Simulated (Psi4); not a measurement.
# OMP2/def2-TZVPPD (density fitting for correlation) run of AlH3 (SMILES [AlH3]), part 2 of 2

Psi4 1.11.

### Step 3. The doublet anion

calc.dat reads:

```
memory 2200 mb

molecule molecule1 {
  -1 2
  Al     0.02588925    -0.02796795    -0.00963760
  H      1.19657458     1.26781726     2.42565245
  H     -2.53374479    -1.57225214     0.19861022
  H      1.41616076     0.21864131    -2.65298651
  units bohr
  symmetry c1
}

set globals {
  basis           def2-TZVPPD
  reference       uhf
  puream          true
  e_convergence   1e-09
  d_convergence   1e-08
  scf_type        pk
  num_frozen_docc 5
  maxiter         100
}

E, wfn = energy('omp2', return_wfn=True)
```

On the command line:

```bash
$ psi4 calc.dat calc.out -n 1
```

calc.out:

```text
Psi4 1.11 release

   => Loading Basis Set <=

    Name: DEF2-TZVPPD
    Role: ORBITAL
    Keyword: BASIS

         ---------------------------------------------------------
                                   SCF
                              UHF Reference
                        1 Threads,   2098 MiB Core
         ---------------------------------------------------------

  ==> Geometry <==

    Molecular point group: c1
    Full point group: C1

    Geometry (in Bohr), charge = -1, multiplicity = 2:

       Center              X                  Y                   Z               Mass
    ------------   -----------------  -----------------  -----------------  -----------------
         AL          -0.000044430940     0.000063472963    -0.000006346893    26.981538530000
         H            1.170640899060     1.295848682963     2.435283703107     1.007825032230
         H           -2.559678470940    -1.544220717037     0.208241473107     1.007825032230
         H            1.390227079060     0.246672732963    -2.643355256893     1.007825032230

  Running in c1 symmetry.

  Rotational constants: A =      4.43438  B =      4.43420  C =      2.21715 [cm^-1]
  Rotational constants: A = 132939.30178  B = 132934.09042  C =  66468.35582 [MHz]
  Nuclear repulsion =   13.592190812029287

  Charge       = -1
  Multiplicity = 2
  Electrons    = 17
  Nalpha       = 9
  Nbeta        = 8

  ==> Algorithm <==

  SCF Algorithm Type is PK.
  DIIS enabled.
  MOM disabled.
  Fractional occupation disabled.
  Guess Type is SAD.
  Energy threshold   = 1.00e-09
  Density threshold  = 1.00e-08
  Integral threshold = 1.00e-12

  ==> Primary Basis <==

  Basis Set: DEF2-TZVPPD
    Blend: DEF2-TZVPPD
    Number of shells: 37
    Number of basis functions: 99
    Number of Cartesian functions: 109
    Spherical Harmonics?: true
    Max angular momentum: 3

  ==> Integral Setup <==

  Using in-core PK algorithm.
   Calculation information:
      Number of atoms:                   4
      Number of AO shells:              37
      Number of primitives:             56
      Number of atomic orbitals:       109
      Number of basis functions:        99

      Integral cutoff                 1.00e-12
      Number of threads:                 1

  Performing in-core PK
  Using 24507450 doubles for integral storage.
  We computed 247174 shell quartets total.
  Whereas there are 247456 unique shell quartets.

  ==> DiskJK: Disk-Based J/K Matrices <==

    J tasked:                  Yes
    K tasked:                  Yes
    wK tasked:                  No
    Memory [MiB]:             1573
    Schwarz Cutoff:          1E-12

  Minimum eigenvalue in the overlap matrix is 9.2960666263E-04.
  Reciprocal condition number of the overlap matrix is 1.5805207567E-04.
    Using symmetric orthogonalization.

  ==> Pre-Iterations <==

  SCF Guess: Superposition of Atomic Densities via on-the-fly atomic UHF (no occupation information).

   -------------------------
    Irrep   Nso     Nmo
   -------------------------
     A         99      99
   -------------------------
    Total      99      99
   -------------------------

  ==> Iterations <==

                        Total Energy        Delta E     RMS |[F,P]|

   @UHF iter SAD:  -243.01260874725784   -2.43013e+02   0.00000e+00
   @UHF iter   1:  -243.59624681677602   -5.83638e-01   1.76080e-03 ADIIS/DIIS
   @UHF iter   2:  -243.61912917834809   -2.28824e-02   5.68108e-04 ADIIS/DIIS
   @UHF iter   3:  -243.62076470644487   -1.63553e-03   1.58146e-04 ADIIS/DIIS
   @UHF iter   4:  -243.62129389877902   -5.29192e-04   5.88997e-05 DIIS
   @UHF iter   5:  -243.62138170455410   -8.78058e-05   2.44050e-05 DIIS
   @UHF iter   6:  -243.62139766147214   -1.59569e-05   7.09054e-06 DIIS
   @UHF iter   7:  -243.62139910984735   -1.44838e-06   1.80545e-06 DIIS
   @UHF iter   8:  -243.62139922499048   -1.15143e-07   4.06881e-07 DIIS
   @UHF iter   9:  -243.62139923001121   -5.02072e-09   1.06002e-07 DIIS
   @UHF iter  10:  -243.62139923033484   -3.23638e-10   4.27113e-08 DIIS
   @UHF iter  11:  -243.62139923042346   -8.86189e-11   1.49694e-08 DIIS
   @UHF iter  12:  -243.62139923044430   -2.08331e-11   9.41136e-09 DIIS
  Energy and wave function converged.

  ==> Post-Iterations <==

   @Spin Contamination Metric:   1.641148109E-02
   @S^2 Expected:                7.500000000E-01
   @S^2 Observed:                7.664114811E-01
   @S   Expected:                5.000000000E-01
   @S   Observed:                5.000000000E-01

    Orbital Energies [Eh]
    ---------------------

    Alpha Occupied:

       1A    -58.225984     2A     -4.643674     3A     -2.963484
       4A     -2.956930     5A     -2.956930     6A     -0.361576
       7A     -0.211897     8A     -0.211885     9A      0.007027

    Alpha Virtual:

      10A      0.177556    11A      0.242216    12A      0.248706
      13A      0.248707    14A      0.256881    15A      0.256881
      16A      0.299927    17A      0.299929    18A      0.381998
[... 26 lines of this table left out ...]
      97A     10.119706    98A     10.546796    99A     10.546873

    Beta Occupied:

       1A    -58.222949     2A     -4.639495     3A     -2.954598
       4A     -2.954598     5A     -2.950659     6A     -0.339263
       7A     -0.221893     8A     -0.221881

    Beta Virtual:

       9A      0.183717    10A      0.251582    11A      0.251584
      12A      0.264907    13A      0.268708    14A      0.269847
      15A      0.269848    16A      0.303422    17A      0.303424
[... 26 lines of this table left out ...]
      96A      9.259655    97A     10.128313    98A     10.548589
      99A     10.548666

    Final Occupation by Irrep:
              A
    DOCC [     8 ]
    SOCC [     1 ]
    NA   [     9 ]
    NB   [     8 ]

  @UHF Final Energy:  -243.62139923044430

   => Energetics <=

    Nuclear Repulsion Energy =             13.5921908120292869
    One-Electron Energy =                -369.3965121975064108
    Two-Electron Energy =                 112.1829221550328128
    Total Energy =                       -243.6213992304442968

  UHF NO Occupations:
  HONO-2 :    7  A 1.9990563
  HONO-1 :    8  A 1.9936626
  HONO-0 :    9  A 1.0000000
  LUNO+0 :   10  A 0.0063374
  LUNO+1 :   11  A 0.0009437
  LUNO+2 :   12  A 0.0009436
  LUNO+3 :   13  A 0.0000017

Computation Completed

Properties will be evaluated at   0.000000,   0.000000,   0.000000 [a0]

Properties computed using the SCF density matrix

 Multipole Moments:

 ------------------------------------------------------------------------------------
     Multipole            Electronic (a.u.)      Nuclear  (a.u.)        Total (a.u.)
 ------------------------------------------------------------------------------------

 L = 1.  Multiply by 2.5417464519 to convert [e a0] to [Debye]
 Dipole X            :          0.0009378            0.0006119            0.0015497
 Dipole Y            :         -0.0017332           -0.0008742           -0.0026073
 Dipole Z            :          0.0006220            0.0000874            0.0007094
 Magnitude           :                                                    0.0031150

 ------------------------------------------------------------------------------------

	total time  =          2 seconds =       0.03 minutes
  Constructing Basis Sets for DFOCC...

   => Loading Basis Set <=

    Name: (DEF2-TZVPPD AUX)
    Role: JKFIT
    Keyword: DF_BASIS_SCF

   => Loading Basis Set <=

    Name: (DEF2-TZVPPD AUX)
    Role: RIFIT
    Keyword: DF_BASIS_CC

  Module DFOCC Options:
  ----------------------------------------------------------------------------
  ACTIVE                        => (empty)
  BASIS_RELATIVISTIC            => (empty)
  BENCH                         => (empty)
  CC_DIIS_MAX_VECS              => (empty)
  CC_DIIS_MIN_VECS              => (empty)
  CC_LAMBDA                     => (empty)
  CC_MAXITER                    => (empty)
  CC_TYPE                       => (empty)
  CHOLESKY                      => FALSE           !
  CHOLESKY_TOLERANCE            => (empty)
  CI_TYPE                       => (empty)
  COMPUT_S2                     => (empty)
  CUBEPROP_BASIS_FUNCTIONS      => (empty)
  CUBEPROP_FILEPATH             => (empty)
  CUBEPROP_ISOCONTOUR_THRESHOLD => (empty)
  CUBEPROP_ORBITALS             => (empty)
  CUBEPROP_TASKS                => (empty)
  CUBIC_BASIS_TOLERANCE         => (empty)
  CUBIC_BLOCK_MAX_POINTS        => (empty)
  CUBIC_GRID_OVERAGE            => (empty)
  CUBIC_GRID_SPACING            => (empty)
  CUTOFF                        => (empty)
  DDX                           => (empty)
  DEBUG                         => (empty)
  DERTYPE                       => (empty)
  DF_BASIS_CC                   => (empty)
  DIE_IF_NOT_CONVERGED          => (empty)
  DKH_ORDER                     => (empty)
  DOCC                          => (empty)
  DO_DIIS                       => (empty)
  DO_LEVEL_SHIFT                => (empty)
  DO_SCS                        => FALSE           !
  DO_SOS                        => FALSE           !
  E3_SCALE                      => (empty)
  EKT_IP                        => (empty)
  EXTERNAL_POTENTIAL_SYMMETRY   => (empty)
  E_CONVERGENCE                 => 1e-09           !
  FREEZE_CORE                   => (empty)
  FREEZE_CORE_POLICY            => (empty)
  FROZEN_DOCC                   => (empty)
  FROZEN_UOCC                   => (empty)
  HESS_TYPE                     => (empty)
  INTEGRAL_CUTOFF               => (empty)
  INTEGRAL_PACKAGE              => (empty)
  LEVEL_SHIFT                   => (empty)
  LINEQ_SOLVER                  => (empty)
  LITERAL_CFOUR                 => (empty)
  LS_THC_BASIS_TOLERANCE        => (empty)
  LS_THC_DF                     => (empty)
  LS_THC_PRUNING_SCHEME         => (empty)
  LS_THC_RADIAL_POINTS          => (empty)
  LS_THC_SPHERICAL_POINTS       => (empty)
  LS_THC_S_EPSILON              => (empty)
  LS_THC_WEIGHTS_TOLERANCE      => (empty)
  MAT_NUM_COLUMN_PRINT          => (empty)
  MAX_MOGRAD_CONVERGENCE        => (empty)
  MAX_RADIAL_MOMENT             => (empty)
  MBIS_D_CONVERGENCE            => (empty)
  MBIS_MAXITER                  => (empty)
  MBIS_PRUNING_SCHEME           => (empty)
  MBIS_RADIAL_POINTS            => (empty)
  MBIS_SPHERICAL_POINTS         => (empty)
  MOLDEN_WITH_VIRTUAL           => (empty)
  MOLDEN_WRITE                  => (empty)
  MO_DIIS_NUM_VECS              => (empty)
  MO_MAXITER                    => (empty)
  MO_STEP_MAX                   => (empty)
  MP2_AMP_TYPE                  => (empty)
  MP2_OS_SCALE                  => (empty)
  MP2_SOS_SCALE                 => (empty)
  MP2_SOS_SCALE2                => (empty)
  MP2_SS_SCALE                  => (empty)
  MP2_TYPE                      => (empty)
  MP_TYPE                       => (empty)
  NAT_ORBS                      => FALSE           !
  NUM_FROZEN_DOCC               => 5               !
  NUM_FROZEN_UOCC               => (empty)
  NUM_GPUS                      => (empty)
  OCC_ORBS_PRINT                => (empty)
  OEPROP                        => (empty)
  OO_SCALE                      => (empty)
  OPT_METHOD                    => (empty)
  ORBITAL_OPTIMIZER_PACKAGE     => (empty)
  ORB_OPT                       => TRUE            !
  ORB_RESP_SOLVER               => (empty)
  ORTH_TYPE                     => (empty)
  PARENT_SYMMETRY               => (empty)
  PCG_BETA_TYPE                 => (empty)
  PCG_CONVERGENCE               => (empty)
  PCG_MAXITER                   => (empty)
  PCM                           => (empty)
  PE                            => (empty)
  PPL_TYPE                      => (empty)
  PRINT                         => (empty)
  PRINT_NOONS                   => (empty)
  PROPERTIES                    => (empty)
  PROPERTIES_ORIGIN             => (empty)
  PUREAM                        => TRUE            !
  QCHF                          => (empty)
  QC_MODULE                     => (empty)
  RAS1                          => (empty)
  RAS2                          => (empty)
  RAS3                          => (empty)
  RAS4                          => (empty)
  READ_SCF_3INDEX               => (empty)
  REGULARIZATION                => (empty)
  REG_PARAM                     => (empty)
  RELATIVISTIC                  => (empty)
  REMP_A                        => (empty)
  RESTRICTED_DOCC               => (empty)
  RESTRICTED_UOCC               => (empty)
  RMS_MOGRAD_CONVERGENCE        => (empty)
  R_CONVERGENCE                 => (empty)
  SCF_TYPE                      => PK              !
  SCREENING                     => (empty)
  SCS_TYPE                      => (empty)
  SOCC                          => (empty)
  SOS_TYPE                      => (empty)
  TRIPLES_IABC_TYPE             => (empty)
  WFN                           => (empty)
  WFN_TYPE                      => DF-OMP2         !
  WRITER_FILE_LABEL             => (empty)
  ZORA_BASIS_TOLERANCE          => (empty)
  ZORA_NR_DEBUG                 => (empty)
  ZORA_PRUNING_SCHEME           => (empty)
  ZORA_RADIAL_POINTS            => (empty)
  ZORA_SPHERICAL_POINTS         => (empty)

	Warning: cc_lambda option is changed to TRUE
	For this residual convergence, default PCG convergence is:     1.00e-07
	For this energy convergence, default RMS orbital gradient is:     3.16e-07
	For this energy convergence, default MAX orbital gradient is:     2.00e-06

 ==============================================================================
 ==============================================================================
 ==============================================================================

                      DF-OMP2 (DF-OO-MP2)

 ==============================================================================
 ==============================================================================
 ==============================================================================

	MO Hessian type is changed to 'APPROX_DIAG'
	MO spaces...

	 FC   AOCC   BOCC  AVIR   BVIR   FV
	------------------------------------------
	  5     4     3    90     91     0
	Number of basis functions in the DF-HF basis: 182
	Number of basis functions in the DF-CC basis: 256

	Minimum required memory for amplitudes:      2.97 MB

	Computing DF-MP2 energy using SCF MOs (Canonical DF-MP2)...
	=======================================================================
	Nuclear Repulsion Energy (a.u.)    :    13.59219081202929
	DF-HF Energy (a.u.)                :  -243.62139923044430
	REF Energy (a.u.)                  :  -243.62139923044430
	Alpha-Alpha Contribution (a.u.)    :    -0.01057810350239
	Alpha-Beta Contribution (a.u.)     :    -0.09666139427750
	Beta-Beta Contribution (a.u.)      :    -0.00197961619958
	Scaled_SS Correlation Energy (a.u.):    -0.00418590656732
	Scaled_OS Correlation Energy (a.u.):    -0.11599367313300
	DF-SCS-MP2 Total Energy (a.u.)     :  -243.74157881014463
	DF-SOS-MP2 Total Energy (a.u.)     :  -243.74705904300504
	DF-SCS(N)-MP2 Total Energy (a.u.)  :  -243.64350081711976
	DF-MP2 Correlation Energy (a.u.)   :    -0.10921911397946
	DF-MP2 Total Energy (a.u.)         :  -243.73061834442376
	=======================================================================

	Number of alpha independent-pairs:830
	Number of beta independent-pairs :743

 ==============================================================================
 ================ Performing DF-OMP2 iterations... ============================
 ==============================================================================
	            Minimizing DF-MP2-L Functional
	            ------------------------------
 Iter       E_total           DE           RMS MO Grad      MAX MO Grad      RMS T2
 ----    ---------------    ----------     -----------      -----------     ----------
	successfully fired up coupled DIIS...
   1     -243.7313679810     -7.15e-04       3.99e-04         5.76e-03        1.42e-05
   2     -243.7314639885     -9.60e-05       1.89e-04         2.36e-03        4.60e-06
   3     -243.7314980524     -3.41e-05       9.10e-05         1.18e-03        2.47e-06
[... 12 lines of this table left out ...]
  16     -243.7315231683     -5.68e-13       1.12e-08         1.96e-07        1.94e-10

 ==============================================================================
 ======================== DF-OMP2 ITERATIONS ARE CONVERGED ====================
 ==============================================================================

	Computing MP2 energy using optimized MOs...
	=======================================================================
	Nuclear Repulsion Energy (a.u.)    :    13.59219081202929
	DF-HF Energy (a.u.)                :  -243.62139923044430
	REF Energy (a.u.)                  :  -243.62059089338965
	Alpha-Alpha Contribution (a.u.)    :    -0.01064968595539
	Alpha-Beta Contribution (a.u.)     :    -0.09810612496450
	Beta-Beta Contribution (a.u.)      :    -0.00217646397699
	Scaled_SS Correlation Energy (a.u.):    -0.00427538331079
	Scaled_OS Correlation Energy (a.u.):    -0.11772734995740
	DF-SCS-MP2 Total Energy (a.u.)     :  -243.74259362665782
	DF-SOS-MP2 Total Energy (a.u.)     :  -243.73831824334704
	DF-SCS(N)-MP2 Total Energy (a.u.)  :  -243.64316491727064
	DF-MP2 Correlation Energy (a.u.)   :    -0.11012393784222
	DF-MP2 Total Energy (a.u.)         :  -243.73152316828651
	=======================================================================

	=======================================================================
	================ DF-OMP2 FINAL RESULTS ================================
	=======================================================================
	Nuclear Repulsion Energy (a.u.)    :    13.59219081202929
	DF-HF Energy (a.u.)                :  -243.62139923044430
	REF Energy (a.u.)                  :  -243.62059089338965
	DF-SCS-OMP2 Total Energy (a.u.)    :  -243.74259362665782
	DF-SOS-OMP2 Total Energy (a.u.)    :  -243.73831824334704
	DF-SCS(N)-OMP2 Total Energy (a.u.) :  -243.64316491727064
	DF-OMP2 Correlation Energy (a.u.)  :    -0.11012393784191
	Edfomp2 - Eref (a.u.)              :    -0.11093227489656
	DF-OMP2 Total Energy (a.u.)        :  -243.73152316828620
	=======================================================================

	total time  =         14 seconds =       0.23 minutes

    Psi4 run time: 0:00:15.53
```

Run time: 17 s. Hardware: 1 thread of AMD EPYC 7R43 (Zen 3), shared host; peak memory 0.38 GiB.

### Step 4. Outcome

The summary covers parts 1 to 2.

At OMP2/def2-TZVPPD (density fitting for correlation), 5 core orbitals frozen:

| quantity | value |
| --- | --- |
| singlet AlH3: total energy | -243.73677 Eh |
| singlet AlH3: HOMO energy (Hartree–Fock orbitals) | -11.75 eV |
| singlet AlH3: LUMO energy (Hartree–Fock orbitals) | 0.88 eV |
| singlet AlH3: HOMO–LUMO gap (Hartree–Fock orbitals) | 12.63 eV |
| singlet AlH3: correlation energy (5 core orbitals frozen) | -94.8 mEh |
| doublet anion: total energy | -243.73152 Eh |
| doublet anion: HOMO energy (Hartree–Fock orbitals) (highest over α and β) | 0.19 eV |
| doublet anion: LUMO energy (Hartree–Fock orbitals) (lowest over α and β) | 4.83 eV |
| doublet anion: correlation energy (5 core orbitals frozen) | -110.1 mEh |
| doublet anion: ⟨S²⟩ of the reference determinant | 0.766 |
| vertical electron affinity (to the doublet anion) | -0.143 eV |

The anion lies 0.14 eV (13.8 kJ/mol) above the neutral: the electron isn't bound at this level, and such a value depends on the basis. The HOMO (doublet anion) lies at positive energy, 0.19 eV: the electron is unbound at this level or held by a compact basis; values depend on the basis.
